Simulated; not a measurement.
Born–Oppenheimer molecular dynamics of AlH$_{5}$OSi (8 atoms, charge 0, multiplicity 1). It starts at the highest image of a converged band. Of that band: Neighbouring images differ by up to 2.7 eV, so the band resolves the path poorly. A vibrational analysis at the climbing image gives one clearly imaginary mode, 1298i cm⁻¹: a first-order saddle point.

All numbers below come from RKS PBE-D4/def2-SVP.

```yaml
ensemble: NVE (velocity Verlet)
time_step: 0.5 fs
steps_asked: 200
starting_velocities_drawn_for: 300 K
seed: 10076
```

First frame:

```xyz
8
Properties=species:S:1:pos:R:3
Al 0.638 -0.179 -0.767
O 0.401 -0.158 1.127
Si -0.237 -0.271 2.710
H -1.688 -0.652 2.613
H 0.518 -1.315 3.482
H -0.098 1.057 3.399
H 1.559 0.171 0.678
H -0.748 -0.634 -1.512
```

Problem. How far do the bonds stretch over the last three quarters of this one trajectory? (Pairs bonded in most of those frames.)

Solution. 
```csv
bond,mean (Å),spread (Å),shortest,longest
Al1–O2,1.728,0.068,1.62,1.84
Al1–H7,1.787,0.241,1.35,2.14
Al1–H8,1.702,0.121,1.49,1.90
O2–Si3,1.672,0.036,1.62,1.74
Si3–H4,1.510,0.020,1.48,1.54
Si3–H5,1.513,0.051,1.44,1.59
Si3–H6,1.509,0.048,1.44,1.58
```

Mean temperature of the second half: 1937 K. The conserved energy stayed within 0.71 meV per atom of its start (net change -0.34 meV per atom), so the integration is sound. The kinetic energy rose, since the run started high on the potential surface and went downhill. A run of 0.1 ps of so small a system gives no equilibrium averages. The orbitals stay closed-shell, which can raise the energy where a bond breaks towards radicals; this wasn't checked here.

Time of the run: 100 s on 2 threads of Intel(R) Xeon(R) 6975P-C (Granite Rapids) (shared host), peak memory 0.14 GiB.
